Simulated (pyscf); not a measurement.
H₃C–CH•–Cl + HCl → H₃C–CH₂–Cl + Cl• (hydrogen abstraction; doublet surface; Cl–H broken, C–H formed). Structures and frequencies: ωB97X-D3(BJ)/def2-SVP in PySCF. Energies in kJ/mol from the separated reactants.

```csv
level,barrier,reaction energy
ωB97X-D3(BJ)/def2-TZVP,5.7,+8.4
PBE/def2-TZVP,[?],[?]
r²SCAN/def2-TZVP,-7.4,+29.8
B3LYP-D3(BJ)/def2-TZVP,[?],+10.5
PBE0-D3(BJ)/def2-TZVP,-6.6,+18.0
M06-2X/def2-TZVP,4.0,+4.9
```

### Question
Some entries are withheld; supply them.

### Answer

- PBE/def2-TZVP, barrier: -17.5
- PBE/def2-TZVP, reaction energy: +28.0
- B3LYP-D3(BJ)/def2-TZVP, barrier: -8.3

At PBE, r²SCAN, B3LYP-D3(BJ), PBE0-D3(BJ) the saddle lies under the separated reactants; it was located at ωB97X-D3(BJ)/def2-SVP alone, so these single points need not be the barriers of their own surfaces. At ωB97X-D3(BJ)/def2-TZVP, PBE, r²SCAN, B3LYP-D3(BJ), PBE0-D3(BJ), M06-2X this geometry lies under the separated products: counted from them the reverse reaction has no barrier, though one can remain from their complex, and the forward threshold is about the reaction energy. One saddle was located; it need not be the lowest between these sides. The angle at the transferred H is 168°. Left out: zero-point energy, which raises the reaction energy markedly (a C–H bond is formed for an H–Cl bond), and the spin-orbit lowering of Cl.
